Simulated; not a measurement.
Input file:

```yaml
crystal:
  periodic: [false, false, false]
  atoms:
    - {symbol: Al, position_ang: [-1.168971, 0.000000, 0.000000]}
    - {symbol: H, position_ang: [-1.961895, 1.373384, 0.000000]}
    - {symbol: H, position_ang: [-1.961895, -1.373384, 0.000000]}
    - {symbol: H, position_ang: [1.056029, 0.000000, 0.000000]}
    - {symbol: O, position_ang: [2.152029, 0.000000, 0.000000]}
basis:
  gaussian: {orbitals: cc-pVDZ}
magnetization: {spin_polarized: false, initial_magnetization: 2}
correlation: {method: mp2, electrons: outside_noble_gas}
```

```sh
$ dft run in.yaml --threads 1 --pin off --events-out ev --progress --plain --max-ram 2393MiB
```

Log:

```
437 factors; integrals over basis functions are off by at most 2.0e-3 eV
mean field evaluation 1: about -8647.9096 eV, gradient 5.1e1 eV
mean field evaluation 2: about -8647.9256 eV, gradient 5.1e1 eV
mean field evaluation 4: about -8650.6903 eV, gradient 4.1e1 eV
mean field evaluation 8: about -8663.8628 eV, gradient 4.5e0 eV
mean field evaluation 16: about -8663.9531 eV, gradient 7.2e-7 eV
mean field evaluation 32: about -8663.9522 eV, gradient 5.2e-2 eV
mean field evaluation 64: about -8663.9528 eV, gradient 1.2e-1 eV
mean field evaluation 96: about -8653.7616 eV, gradient 1.6e1 eV
mean field evaluation 128: about -8654.9980 eV, gradient 9.0e-1 eV
mean field evaluation 160: about -8656.2657 eV, gradient 7.1e0 eV
mean field -8663.95307470 eV, -318.3944028569 hartree, gradient 2.4e-6 eV, S^2 2.000000; 8 other end points of the search recorded, 0 dependent functions left out
mean field evaluation 192: about -8664.1532 eV, gradient 1.1e-1 eV
mean field evaluation 224: about -8664.1532 eV, gradient 1.1e-2 eV
mean field evaluation 256: about -8664.1528 eV, gradient 1.3e-2 eV
mean field evaluation 288: about -8664.1533 eV, gradient 3.8e-3 eV
mean field evaluation 320: about -8655.5493 eV, gradient 2.3e1 eV
mean field evaluation 352: about -8657.8746 eV, gradient 8.4e0 eV
6 core orbitals not correlated: weight in the atoms' cores, before any rotation towards them, 1.000 or more for the frozen orbitals, at most 0.000 for the correlated occupied ones
reference -8663.95307470 eV, -318.3944028569 hartree; 7, 5 occupied and 34, 36 virtual orbitals, 437 factors
second order -5.85641599 eV of doubles, -0.10765455 eV of singles
Total energy: -8669.91714524 eV, -318.6135784067 hartree
```

Ran on 1 thread of Arm Neoverse V1, shared host: 3.5 s wall, 0.17 GiB peak host memory.
